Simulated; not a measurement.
The multiplicity was assumed; other spin states weren't computed.

B3LYP has the VWN-RPA correlation part, as in Gaussian. 

FeH12O6 (charge +2) (charge 2, multiplicity 5)

All values below come from B3LYP-D3(BJ)/def2-TZVP // PBE-D3(BJ)/def2-SVP.

The highest occupied spin orbital is -14.13 eV and the charge on the central atom (Mulliken) is 1.06 e. The total energy is -46861.45 eV and the cost is about 5 core-minutes (a rough figure).

```xyz
19

Fe     0.0004    -0.0013     0.0014
O      2.1456    -0.0484    -0.0058
H      2.7349     0.7321    -0.0045
H      2.7306    -0.8320    -0.0017
O      0.0361     2.1119    -0.0012
H     -0.0204     2.6987     0.7802
H     -0.0225     2.6948    -0.7853
O      0.0014     0.0016     2.1390
H      0.7524     0.2155     2.7280
H     -0.7501    -0.2121     2.7275
O     -2.1450     0.0489     0.0027
H     -2.7271     0.8347     0.0036
H     -2.7371    -0.7294     0.0028
O     -0.0358    -2.1139     0.0011
H      0.0209    -2.7001     0.7829
H      0.0214    -2.6976    -0.7825
O     -0.0022    -0.0003    -2.1369
H      0.7514     0.2062    -2.7253
H     -0.7546    -0.2093    -2.7257
```
Charge +2, spin multiplicity 5.
